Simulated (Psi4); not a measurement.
# BH2F (SMILES BF) at TPSSh/cc-pVTZ

What is the vertical ionisation energy of BH2F at TPSSh/cc-pVTZ? 

The results are computed with Psi4 1.11.

2 further runs of the same task are left out: 2 set aside as unsound or not needed.

## 1. The system as given

BH2F has 4 atoms, charge 0, and is taken as a singlet. SMILES: `BF`. The shape is that of a PBE0-D4/def2-TZVP optimisation.

Bond lengths: B1–F2 1.317 Å, B1–H3 1.197 Å, B1–H4 1.198 Å. Angles: F2–B1–H3 117.8°, F2–B1–H4 117.8°, H3–B1–H4 124.4°.

## 2. A single-point energy at TPSSh/cc-pVTZ

Input file run.py:

```python
import psi4

psi4.set_memory(1600000000)
psi4.set_num_threads(1)
psi4.set_output_file('run.log', False)

geom = psi4.geometry("""
0 1
B     -0.027300    -0.004000    -0.030800
F      1.061200    -0.296700     0.649900
H     -1.012500    -0.649100     0.186200
H      0.034200     0.889600    -0.825600
symmetry c1
no_reorient
no_com
""")

options = {'reference': 'rks', 'puream': True, 'e_convergence': 1e-09, 'd_convergence': 1e-08, 'scf_type': 'pk', 'dft_radial_points': 99, 'dft_spherical_points': 590}
psi4.set_options(options)

result, w = psi4.energy("tpssh/cc-pVTZ", return_wfn=True)
print(f'total energy {result:.8f} hartree = {result * 27.211386:.5f} eV')
```

On the command line:

```bash
$ python run.py
```

run.log (excerpt; [...] marks lines left out):

```text
[...]
  Running in c1 symmetry.
[...]
  Nuclear repulsion =   27.175758468175221
[...]
  Multiplicity = 1
[...]
  Nalpha       = 8
  Nbeta        = 8
[...]
    Number of basis functions: 88
[...]
   @RKS iter   1:  -125.92606919136192   -4.87493e-01   4.10600e-03 ADIIS/DIIS
[...]
   @RKS iter   9:  -125.97691671198898   -1.43530e-12   2.32228e-09 DIIS
[...]
    Orbital Energies [Eh]
    ---------------------
    Doubly Occupied:
       1A    -24.619323     2A     -6.755341     3A     -1.200795
       4A     -0.546396     5A     -0.459177     6A     -0.443240
       7A     -0.435806     8A     -0.315592
[...]
  @RKS Final Energy:  -125.97691671198898
   => Energetics <=
    Nuclear Repulsion Energy =             27.1757584681752213
    One-Electron Energy =                -227.2946910140884995
    Two-Electron Energy =                  87.9629076180831646
    DFT Exchange-Correlation Energy =     -13.8208917841588619
    Empirical Dispersion Energy =           0.0000000000000000
    VV10 Nonlocal Energy =                  0.0000000000000000
    Total Energy =                       -125.9769167119889772
[...]
 Multipole Moments:
 ------------------------------------------------------------------------------------
     Multipole            Electronic (a.u.)      Nuclear  (a.u.)        Total (a.u.)
 ------------------------------------------------------------------------------------
 L = 1.  Multiply by 2.5417464519 to convert [e a0] to [Debye]
 Dipole X            :        -16.1513282           15.9417296           -0.2095986
 Dipole Y            :          4.6857447           -4.6294511            0.0562936
 Dipole Z            :         -9.6848842            9.5538884           -0.1309959
 Magnitude           :                                                    0.2534965
[...]
```

The script printed:

```text
total energy -125.97691671 hartree = -3428.00651 eV
```

It took 28 s on 1 thread of Intel Xeon Platinum 8259CL at 2.50GHz (Skylake/Cascade Lake), shared host; peak memory 1 GiB.

## 3. The doublet cation: energy and forces at UTPSSh/cc-pVTZ

Input file bfh2.dat:

```
memory 1600 MB

molecule molecule1 {
  1 2
  B
  F 1 1.31676
  H 1 1.19744 2 117.81998
  H 1 1.197502 3 124.37076 2 179.9978
  units angstrom
  symmetry c1
  no_reorient
  no_com
}

set {
  reference uks
  puream true
  e_convergence 1e-09
  d_convergence 1e-08
  scf_type pk
  dft_radial_points 99
  dft_spherical_points 590
  maxiter 200
}

result, w = gradient("tpssh/cc-pVTZ", return_wfn=True)
oeprop(w, "LOWDIN_CHARGES", "MAYER_INDICES", "QUADRUPOLE", title="TPSSH")
```

On the command line:

```bash
$ psi4 -n 1 bfh2.dat bfh2.out
```

bfh2.out (excerpt; [...] marks lines left out):

```text
[...]
  Running in c1 symmetry.
[...]
  Nuclear repulsion =   27.175763590722536
[...]
  Multiplicity = 2
[...]
  Nalpha       = 8
  Nbeta        = 7
[...]
    Number of basis functions: 88
[...]
   @UKS iter   1:  -125.51718132558992   -7.86045e-02   1.50086e-03 ADIIS/DIIS
[...]
   @UKS iter  12:  -125.52529566587921   -5.96856e-13   9.06021e-10 DIIS
[...]
   @S^2 Observed:                7.579502055E-01
[...]
  @UKS Final Energy:  -125.52529566587921
   => Energetics <=
    Nuclear Repulsion Energy =             27.1757635907225357
    One-Electron Energy =                -221.6609164399053213
    Two-Electron Energy =                  82.4323344333257069
    DFT Exchange-Correlation Energy =     -13.4724772500221377
    Empirical Dispersion Energy =           0.0000000000000000
    VV10 Nonlocal Energy =                  0.0000000000000000
    Total Energy =                       -125.5252956658792129
[...]
  -Total Gradient:
     Atom            X                  Y                   Z
    ------   -----------------  -----------------  -----------------
       1        0.000000563738     0.000003391170    -0.100438438146
       2       -0.000000652460     0.000000948989     0.052546762750
       3       -0.000000312958    -0.019943019022     0.023950676853
       4        0.000000401523     0.019938679421     0.023940418016
[...]
 Multipole Moments:
 ------------------------------------------------------------------------------------
     Multipole            Electronic (a.u.)      Nuclear  (a.u.)        Total (a.u.)
 ------------------------------------------------------------------------------------
 L = 1.  Multiply by 2.5417464519 to convert [e a0] to [Debye]
 Dipole X            :          0.0000334           -0.0000356           -0.0000022
 Dipole Y            :          0.0000114           -0.0001495           -0.0001381
 Dipole Z            :          0.6412759           -2.2733370           -1.6320611
 Magnitude           :                                                    1.6320611
 L = 2.  Multiply by 1.3450342976 to convert [e a0^2] to [Debye ang]
 Quadrupole XX       :         -6.7004810            0.0000000           -6.7004810
 Quadrupole XY       :         -0.0001128            0.0001436            0.0000307
[...]
```

Run time: 63 s. Hardware: 1 thread of Intel Xeon Platinum 8259CL at 2.50GHz (Skylake/Cascade Lake), shared host; peak memory 1 GiB.

## 4. What came out

Level: TPSSh/cc-pVTZ.

| quantity | value |
| --- | --- |
| singlet BH2F: total energy | -125.97692 Eh |
| singlet BH2F: dipole moment | 0.64 D |
| singlet BH2F: HOMO energy | -8.59 eV |
| singlet BH2F: LUMO energy | -1.51 eV |
| singlet BH2F: HOMO–LUMO gap | 7.07 eV |
| doublet cation: total energy | -125.52530 Eh |
| doublet cation: HOMO energy (highest over α and β) | -19.09 eV |
| doublet cation: LUMO energy (lowest over α and β) | -15.98 eV |
| doublet cation: ⟨S²⟩ | 0.758 |
| doublet cation: largest force on an atom | 5.165 eV/Å |
| vertical ionisation energy (to the doublet cation) | 12.289 eV |

In words: The vertical ionisation energy comes to 12.29 eV (1186 kJ/mol). −ε(HOMO) before ionisation, 8.59 eV, is 3.70 eV below this ionisation energy.
